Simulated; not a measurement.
Input for the program: R-PBE0/def2-TZVPPD on CH4 (SMILES C) with ghost functions, monomers drawn apart or pushed together. Files ending in .json are basis or fitting sets from the Basis Set Exchange.

Input:
```yaml
crystal:
  periodic: [false, false, false]
  atoms:
    - {symbol: C, position_ang: [0.00177899, -0.09046503, 0.20816642]}
    - {symbol: H, position_ang: [0.38483717, -0.03687533, -0.80989607]}
    - {symbol: H, position_ang: [-0.33411219, -1.10567794, 0.41539288]}
    - {symbol: H, position_ang: [0.79038180, 0.18139651, 0.90802214]}
    - {symbol: H, position_ang: [-0.83479929, 0.59879233, 0.31607937]}
basis:
  gaussian:
    orbitals: def2-TZVPPD.json
    ghost_atoms:
      - {symbol: Si, position_ang: [-0.85692007, 0.11165181, 5.41661273]}
      - {symbol: Cl, position_ang: [1.16041589, 0.54572922, 5.54040930]}
      - {symbol: H, position_ang: [-1.51712871, 1.17054646, 4.63029999]}
      - {symbol: H, position_ang: [-1.40395364, 0.07032497, 6.78696336]}
      - {symbol: H, position_ang: [-1.01554650, -1.19879126, 4.75880921]}
hamiltonian:
  xc: {name: PBE0}
scf: {lower_state_search: off}
```

The log:

```
Functional definition: PBE0
[...]
these checks for a lower state are left out or cut short: stability, starts, cluster_reference, orbital_swaps, neighbouring_geometries, increment
integrals: 0.16 GiB planned
1191 factors; their error is unknown
mean field: 1.21 GiB planned
mean field evaluation 1: about -1096.8687 eV, gradient 4.5e1 eV
mean field evaluation 2: about -1096.1786 eV, gradient 4.5e1 eV
mean field evaluation 4: about -1101.4038 eV, gradient 4.6e-2 eV
mean field evaluation 8: about -1101.3929 eV, gradient 1.5e-3 eV
mean field -1101.39292995 eV, -40.4754436245 hartree, gradient 5.4e-6 eV, S^2 0.000000; 0 other end points of the search recorded, 0 dependent functions left out
reference -1101.39295282 eV, -40.4754444651 hartree; 5, 5 occupied and 250, 250 virtual orbitals, 1191 factors
Total energy: -1101.39295282 eV, -40.4754444651 hartree
Checks for a lower state left out: stability, starts, cluster_reference, orbital_swaps, neighbouring_geometries, increment
```

Self-consistency was reached.

Cost: around 3 core-seconds (rough).
